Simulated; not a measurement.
Starting geometry of a relaxation: PH2, start shape: bent 150.

```xyz
3

P      0.0000     0.0000    -0.2424
H      1.3569     0.0000     0.1212
H     -1.3569     0.0000     0.1212
```
Charge 0, spin multiplicity 2.

The numbers are results of PBE/def2-TZVP, unrestricted, not measurements.

After 7 energy evaluations the energy has fallen by 1.93 eV and the intended bonds are there, in a shape that is bent, 91°. The end point (C2v): minimum.

Final geometry:
```xyz
3

P      0.0000     0.0000    -0.6717
H      1.0229     0.0000     0.3359
H     -1.0229     0.0000     0.3359
```

At the end point <S²> = 0.76. Bonds are judged by distance (1.2 times the sum of covalent radii, 1.32 for bridging hydrogen, 1.5 where pieces are held stiffly; atoms across a flat four-ring of two O, N, S or halogen bridges, and doubly bridged s-block atoms, are not joined).
